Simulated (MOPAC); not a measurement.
# PM6-D3 run of C5H10 (SMILES C/C=C/CC)

What is the vertical ionisation energy of C5H10 at PM6-D3? 

Program for the calculation: MOPAC 23.2.5.

9 further runs of the same task are left out: 9 set aside as unsound or not needed.

## Step 1: The system as given

The species is C5H10 (15 atoms), meant as a singlet with charge 0. As SMILES, `C/C=C/CC`. Geometry: optimised at PM6-D3. This is one conformer, not always the lowest.

Bond lengths: C1–C2 1.493 Å, C2–C3 1.336 Å, C3–C4 1.500 Å, C4–C5 1.527 Å, C1–H6 1.099 Å, C1–H7 1.099 Å, C1–H8 1.098 Å, C2–H9 1.090 Å, C3–H10 1.092 Å, C4–H11 1.112 Å, C4–H12 1.112 Å, C5–H13 1.096 Å, C5–H14 1.096 Å, C5–H15 1.095 Å. Some angles: C1–C2–C3 123.3°, C2–C3–C4 125.9°, C3–C4–C5 115.5°, C1–C2–H9 114.3°, C3–C2–H9 122.4°, C2–C1–H6 110.8°, C2–C1–H7 110.8°, C2–C1–H8 113.2°, C2–C3–H10 120.9°, C4–C3–H10 113.2°.

## Step 2: Vibrational wavenumbers at PM6-D3

The input, run.mop:

```
PM6-D3 SINGLET THERMO(200,600,200) FORCE THREADS=1 AUX(PRECISION=6)
job C5H10

C     -1.490577 +1     1.484918 +1     1.258044 +1
C     -0.589981 +1     0.726687 +1     0.339738 +1
C     -0.053797 +1    -0.456703 +1     0.650651 +1
C      0.856906 +1    -1.267633 +1    -0.223181 +1
C      1.159165 +1    -0.667820 +1    -1.594648 +1
H     -2.472278 +1     1.652076 +1     0.793215 +1
H     -1.067174 +1     2.470990 +1     1.495015 +1
H     -1.666999 +1     0.970555 +1     2.211407 +1
H     -0.402854 +1     1.220182 +1    -0.613860 +1
H     -0.257833 +1    -0.929253 +1     1.614053 +1
H      1.812050 +1    -1.432733 +1     0.322092 +1
H      0.409926 +1    -2.277135 +1    -0.356862 +1
H      1.648698 +1     0.309110 +1    -1.505287 +1
H      0.243075 +1    -0.527247 +1    -2.180401 +1
H      1.824231 +1    -1.319097 +1    -2.172206 +1
```

Started as:

```sh
mopac run.mop
```

run.out:

```text
MOPAC v23.2.5
PM6-D3 CALCULATION RESULTS
[...]
           Empirical Formula: C5 H10  =    15 atoms
      MOLECULAR POINT GROUP   :   Cs
[...]
 DIPOLE           X         Y         Z       TOTAL
 POINT-CHG.     0.023    -0.024    -0.003     0.034
 HYBRID        -0.078    -0.038     0.001     0.087
 SUM           -0.055    -0.063    -0.002     0.083
          GRADIENT NORM =   0.01832
[...]
         ENERGY IS NOT MEANINGFULL. ZERO POINT ENERGY PRINTED
[...]
 FREQUENCY           -98.98         C  1 -- H  7         +27.0% (-99.9%)      0.4%
[...]
 FREQUENCY            82.82         C  2 -- C  3         +16.5% (450.4%)      0.0%
[...]
 FREQUENCY          2738.20         C  3 -- H 10         +49.5% ( 71.1%)     99.8%
[...]
 FREQUENCY          2757.08         C  2 -- H  9         +57.7% ( 76.3%)     99.9%
[...]
 FREQUENCY          2785.15         C  1 -- H  8         +35.8% ( 57.7%)     96.3%
[...]
 FREQUENCY          2788.09         C  5 -- H 14         +32.7% ( 55.1%)     95.4%
[...]
   TEMP. (K)   PARTITION FUNCTION   H.O.F.    ENTHALPY  HEAT CAPACITY ENTROPY
                                   KCAL/MOL   CAL/MOLE    CAL/K/MOL  CAL/K/MOL
 298.00  VIB.     0.4431D+02                  2619.2552    17.6195    16.3233
         ROT.     0.1023D+06                   888.2803     2.9808    25.9048
         INT.     0.4533D+07                  3507.5355    20.6003    42.2280
         TRA.     0.5678D+27                  1480.4672     4.9680    38.6583
         TOT.                       -9.701    4988.0026    25.5683    80.8863
 200.00  VIB.     0.1023D+02                  1207.4833    11.5352    10.6589
         ROT.     0.5625D+05                   596.1613     2.9808    24.7161
[...]
           FORCE CONSTANT IN CARTESIAN COORDINATES (Millidynes/A)
    ATOM   CHEMICAL       X               Y               Z
   NUMBER   SYMBOL  FORCE CONSTANT  FORCE CONSTANT  FORCE CONSTANT
      1       C        7.672436        6.395667        6.001177
      2       C       10.061410       11.584988        2.295613
      3       C        9.944087       11.567709        2.298845
      4       C        7.803928        7.245007        6.126192
      5       C        6.620648        6.990502        6.296170
      6       H        1.176851        1.284930        2.845786
      7       H        1.158218        1.339615        2.809735
      8       H        1.322402        3.556021        0.519815
      9       H        1.455853        3.679679        0.363167
     10       H        1.498675        3.615061        0.361792
[...]
 * JOB ENDED NORMALLY *
[...]
```

It took 0.34 s on 1 thread of Arm Neoverse N1, shared host.

## Step 3: The doublet cation: the energy at PM6-D3

The input, job.mop:

```
PM6-D3 1SCF CHARGE=1 DOUBLET DISP AUX(PRECISION=9) THREADS=1
C5H10

C     -1.490577 1     1.484918 1     1.258044 1
C     -0.589981 1     0.726687 1     0.339738 1
C     -0.053797 1    -0.456703 1     0.650651 1
C      0.856906 1    -1.267633 1    -0.223181 1
C      1.159165 1    -0.667820 1    -1.594648 1
H     -2.472278 1     1.652076 1     0.793215 1
H     -1.067174 1     2.470990 1     1.495015 1
H     -1.666999 1     0.970555 1     2.211407 1
H     -0.402854 1     1.220182 1    -0.613860 1
H     -0.257833 1    -0.929253 1     1.614053 1
H      1.812050 1    -1.432733 1     0.322092 1
H      0.409926 1    -2.277135 1    -0.356862 1
H      1.648698 1     0.309110 1    -1.505287 1
H      0.243075 1    -0.527247 1    -2.180401 1
H      1.824231 1    -1.319097 1    -2.172206 1
```

Started as:

```sh
mopac job.mop
```

job.out, shortened:

```text
MOPAC v23.2.5
PM6-D3 CALCULATION RESULTS
[...]
           Empirical Formula: C5 H10  =    15 atoms
      MOLECULAR POINT GROUP   :   Cs
[...]
     SCF FIELD WAS ACHIEVED
[...]
                              SUM =        197.62213 KCAL/MOL = FINAL HEAT OF FORMATION
          TOTAL ENERGY            =       -739.44158 EV
          ELECTRONIC ENERGY       =      -3070.72932 EV
          CORE-CORE REPULSION     =       2331.28774 EV
          COSMO AREA              =        128.91 SQUARE ANGSTROMS
          COSMO VOLUME            =        114.95 CUBIC ANGSTROMS
          IONIZATION POTENTIAL    =         16.288616 EV
          ALPHA SOMO LUMO (EV)    =        -16.289 -6.092
          BETA  SOMO LUMO (EV)    =        -16.951 -8.543
          NO. OF ALPHA ELECTRONS  =         15
          NO. OF BETA  ELECTRONS  =         14
          MOLECULAR WEIGHT        =         70.1340         POINT GROUP:  Cs
[...]
                             CARTESIAN COORDINATES
   1    C       -1.490577000     1.484918000     1.258044000
[...]
              NET ATOMIC CHARGES AND DIPOLE CONTRIBUTIONS
  ATOM NO.   TYPE          CHARGE      No. of ELECS.   s-Pop       p-Pop
    1          C          -0.540406        4.5404     1.09504     3.44536
    2          C           0.163846        3.8362     1.15515     2.68100
    3          C           0.078492        3.9215     1.16686     2.75465
    4          C          -0.289760        4.2898     1.09518     3.19458
    5          C          -0.463909        4.4639     1.08371     3.38020
    6          H           0.242062        0.7579     0.75794
    7          H           0.242089        0.7579     0.75791
    8          H           0.207741        0.7923     0.79226
    9          H           0.189482        0.8105     0.81052
   10          H           0.188220        0.8118     0.81178
   11          H           0.224068        0.7759     0.77593
   12          H           0.223280        0.7767     0.77672
[...]
 DIPOLE           X         Y         Z       TOTAL
 POINT-CHG.    -1.029     0.563     1.471     1.881
 HYBRID        -0.095     0.030     0.159     0.188
 SUM           -1.124     0.593     1.630     2.067
[...]
                    (S**2)  =    0.752297
[...]
 * JOB ENDED NORMALLY *
[...]
```

Run time: 0.06 s. Hardware: 1 thread of Arm Neoverse N1, shared host.

## Step 4: Outcome

Level: PM6-D3.

```
                                          quantity                 value
                  run 2, PM6-D3: heat of formation         -9.7 kcal/mol
         run 2, PM6-D3: lowest harmonic wavenumber  99i cm⁻¹ (imaginary)
        run 2, PM6-D3: highest harmonic wavenumber             2788 cm⁻¹
                      doublet cation: total energy          -27.17398 Eh
        doublet cation: HOMO energy (over α and β)             -16.29 eV
        doublet cation: LUMO energy (over α and β)              -8.54 eV
                 doublet cation: dispersion energy         -10.83 kJ/mol
                 doublet cation: heat of formation        197.6 kcal/mol
                              doublet cation: ⟨S²⟩                 0.752
vertical ionisation energy (to the doublet cation)              8.990 eV
```

Removing an electron at fixed nuclei costs 8.99 eV (207 kcal/mol). 1 mode is imaginary (lowest 99i cm⁻¹): a first-order saddle point.
